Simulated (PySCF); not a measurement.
PySCF input:

```python
from pyscf import gto, scf, dft

mol = gto.M(
    atom='''
    Si   -0.04116040    0.00557533   -0.09268216
    H     0.36192716    1.44513905    0.31573958
    H    -1.19203177    0.18280433    0.92992068
    H     1.48015456   -0.22183166   -0.28114553
    H    -0.07380436   -1.48416638    0.33303557
    ''',
    basis='def2-tzvpd',
    charge=0,
    spin=2,
    verbose=4,
)

mf = dft.UKS(mol, xc='bp86').density_fit(auxbasis='def2-universal-jkfit')
mf.grids.level = 3
mf.conv_tol = 1e-9
mf.max_cycle = 100
mf.max_memory = 1500
mf.kernel()
if not mf.converged:
    mf = mf.newton()
    mf.kernel(mf.make_rdm1())
for _ in range(2):
    mo, _, stable, _ = mf.stability(return_status=True)
    if stable:
        break
    mf.kernel(mf.make_rdm1(mo, mf.mo_occ))
mf.analyze()
```

**Question.** Predict the final energy.

**Answer.** -291.76477 Eh (BP86/def2-TZVPD).
